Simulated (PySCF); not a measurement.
Q: Give a PBE0-D3(BJ)/def2-SVP geometry of `C1=CNN=N1`.

A: 
```xyz
8
C2H3N3 angstrom
C     -0.8877    0.3151    0.5234
C      0.1875    0.6998   -0.2461
N      0.8351   -0.4647   -0.4701
N      0.2190   -1.4916    0.1085
N     -0.8226   -1.0273    0.7102
H     -1.6898    0.9169    0.9441
H      0.5291    1.6565   -0.6308
H      1.6839   -0.6266   -0.9990
```

Orientation and origin are arbitrary. Atoms count from 1 in this order. The 5-membered ring C1–C2–N3–N4–N5 has internal angles of 103.1° to 111.8°; it is planar, 0.00 Å rms from its mean plane, widest ring torsion 0°. N3 (pyrrole-type nitrogen) is planar (angles 128.7°, 119.5° and 111.8°, sum 360.0°, 0.00 Å off the plane of its three neighbours). The 5 heavy atoms lie in one plane (0.000 Å rms). The N–N distances run from 1.289 Å (N4–N5, aromatic) to 1.330 Å (N3–N4, aromatic), a spread of 0.041 Å.

Bonds between heavy atoms (Å): C1–C2 1.377, C2–N3 1.351, N3–N4 1.330, N4–N5 1.289, C1–N5 1.357.

Method: PBE0-D3(BJ)/def2-SVP geometry optimisation, gas phase in PySCF 2.14.0.

Point group: Cs (every atom within 0.08 Å of its image). No frequency check.

Run time: the PBE0-D3(BJ)/def2-SVP geometry optimisation behind this (8 atoms in its input) took 20 s (wall time) on one thread of Arm Neoverse V2, with a peak memory of 0.36 GiB. The host was shared with other jobs.
